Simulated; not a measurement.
System: Al, net charge 0, doublet state.

Property: electron affinity (to the triplet state of charge -1; a negative value means that the extra electron is unbound and the number depends on the basis; each state is the SCF solution reached for its spin), in eV. Correlated levels leave the core frozen unless marked. UHF or UKS for open shells. No spin-orbit coupling. Non-relativistic. Anions need diffuse functions: aug- sets have them; def2-D sets add few. Basis-set limits of correlation are two-point, X^-3; Hartree-Fock from the larger set.

```json
[
 {"level": "SCS-MP2/aug-cc-pVDZ", "program": "unnamed code", "electron affinity (eV)": "0.22"},
 {"level": "SCS-MP2/aug-cc-pVTZ", "program": "unnamed code", "electron affinity (eV)": "0.26"},
 {"level": "CCSD/def2-QZVPPD", "program": "unnamed code", "electron affinity (eV)": "?"},
 {"level": "CCSD(T)/CBS(aug-cc-pV(T+d)Z,aug-cc-pV(Q+d)Z)", "program": "unnamed code", "electron affinity (eV)": "0.45"}
]
```

Task: Fill in the missing entries.

Result: 
- CCSD/def2-QZVPPD, electron affinity (eV): 0.29

The program is a first-principles code.
